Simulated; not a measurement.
**Smallest direct gap on the k points sampled of chalcopyrite AgAlS₂ at several levels of theory**

No measured value is used here.

LDA and r²SCAN+rVV10 are each at their own relaxed cell (20.06 and 20.96 Å³/atom); HSE06, PBE0 and r²SCAN0 are at the PBEsol cell (20.68 Å³/atom).

Question: Put these levels in order of the smallest direct gap on the k points sampled that they give for chalcopyrite AgAlS₂, smallest first: HSE06, LDA, PBE0, r²SCAN+rVV10, r²SCAN0.

Answer: LDA (1.82 eV), r²SCAN+rVV10 (2.51 eV), HSE06 (3.11 eV), PBE0 (3.80 eV), r²SCAN0 (4.14 eV)

Computed values are for a static lattice. Levels without +SOC have no spin–orbit coupling; where heavier elements are present it shifts gaps, mostly down, and can invert bands.  Cutoffs and k meshes differ between the levels. The program's density-functional and Hartree–Fock values are scalar-relativistic unless marked +SOC, with PAW data made under PBE.
